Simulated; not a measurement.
## How far each method lies from UCCSDT(Q) for HCB, triplet

Geometry: that of the HCB, singlet, kept fixed.

```xyz
3

B     0.0000    0.0844    0.7836
C     0.0000   -0.1210   -0.5840
H     0.0000    0.5359   -1.4452
```

Basis cc-pVDZ. Correlated methods freeze the noble-gas cores, which leaves 8 electrons in 31 orbitals. R marks a restricted (for open shells ROHF) determinant, U an unrestricted one. Active spaces: valence = (8e, 9o) chosen from the atoms' valence shells.

Full CI isn't at hand for all of this; UCCSDT(Q) serves as the reference, and is uncertain by the last step of the cluster series or more. The frozen core follows each run's orbitals, which can shift R against U totals by a few meV.

Unrestricted rows (U) aren't spin-pure: their determinants' ⟨S²⟩ exceeds S(S+1) by up to 0.12, so they mix in states of higher spin. HF rows: RHF is the determinant under the cluster runs, UHF is the lowest solution found. Coupled cluster chose its determinant by a search with trial CCSD, here up to 0.10 eV above the lowest Hartree–Fock solution of its kind, and MP2 stands on that determinant too. For open shells CISD is restricted-active-space CI with the open shells as a complete middle space.

* UHF ⟨S²⟩: 2.113
* ⟨S²⟩ of the determinant under UCCSD: 2.119
* T1 diagnostic (RCCSD): 0.0442
* largest doubles amplitude (RCCSD): 0.103
* T1 diagnostic (UCCSD): 0.0537

| level | E − E(UCCSDT(Q)) (kJ/mol) | share of correlation (%) | wall time |
| --- | --- | --- | --- |
| RHF | 521.0 | 0.00 | – |
| UHF | 510.1 | 2.09 | 0.42 s |
| RMP2 | 93.6 | 82.03 | – |
| UMP2 | 112.6 | 78.38 | – |
| CISD | 53.9 | 89.66 | 0.84 s |
| RCCSD | 27.6 | 94.69 | – |
| UCCSD | 26.9 | 94.83 | – |
| RCCSD(T) | 5.7 | 98.91 | 2 s |
| UCCSD(T) | 6.1 | 98.84 | 3.1 s |
| BCCD(T) | 6.1 | 98.83 | 2.2 s |
| RCCSDT | 1.9 | 99.63 | – |
| UCCSDT | 1.8 | 99.65 | – |
| RCCSDT(Q) | 0.2 | 99.96 | 12 s |
| CASSCF (valence space) | 260.2 | 50.05 | – |
| NEVPT2 (valence space) | 61.8 | 88.13 | 2.6 s |
| MRCISD (valence space) | 12.9 | 97.53 | – |
| MRCISD+Q (valence space) | 2.3 | 99.57 | 4.1 s |

The correlation energy at UCCSDT(Q), counted from RHF, is -5.400 eV. That run took 12 s on 1 thread of Arm Neoverse V1, shared host.

Times hold each run's SCF and search for its determinant on a shared host, so for small cases they say little of a method's own cost; they ran on 1 thread of Arm Neoverse V1.

Natural occupations of CASSCF (valence space) about the gap: 1.980 1.972 1.908 1.004 0.982 0.084 0.033 0.020 0.016; effectively unpaired electrons, Σ n²(2−n)², 2.07.
